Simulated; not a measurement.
`O=CNCF` + `N=CF` → `F/C=N\CF` + `NC=O`  (substitution at a C–N bond)

Isolated molecules relaxed with PBE0-D4/def2-TZVP; ΔE leaves out vibrations. CCSD(T)/CBS adds triple-zeta CCSD(T) − MP2 to the extrapolated MP2 energy (def2 sets, frozen cores). This one scheme is used for every species. DFT in def2-TZVPP. One conformer a species, not always the lowest.

```csv
level,ΔE (eV)
r2SCANh-D4,0.06
revPBE,0.03
r2SCAN0,0.07
RPA@PBE/def2-TZVPP,0.16
CCSD(T)/def2-SVP,0.12
HF/def2-TZVPP,0.13
CCSD/def2-TZVPP,0.14
SCS-MP2/def2-QZVPP,0.13
```

**Question.** What does CCSD(T)/CBS give? (Best estimate.)

**Answer.** Computed: +0.13 eV. The listed levels differ from it by -0.07, -0.10, -0.06, 0.03, -0.01, 0.00, 0.01, 0.00 eV.

Largest T1 diagnostic among the species: 0.016.

Leaving LDA and LC-ωPBE aside and taking each functional with its dispersion term where it has one, the values, not all of them listed here, spread over 0.07 eV, from PBE-D4 to ωB97M-V. From PBE to PBE0 (25 % exact exchange), in def2-TZVPP and without D4, ΔE moves by +0.03 eV.

CCSD(T)/CBS has its own doubt, a few kJ/mol and more with outer-core shells, so smaller differences from it don't rank the levels.

Wall-clock times of runs on species here (5 to 9 atoms): PBE-D4/def2-TZVPP single point (4 runs), 0.35 to 2.4 s each on 2 to 4 threads; CCSD(T)/def2-QZVPP single point, 5.7 min on 2 threads. They ran on various AMD EPYC and Arm Neoverse processors. The hosts were shared, and the program was a development build.
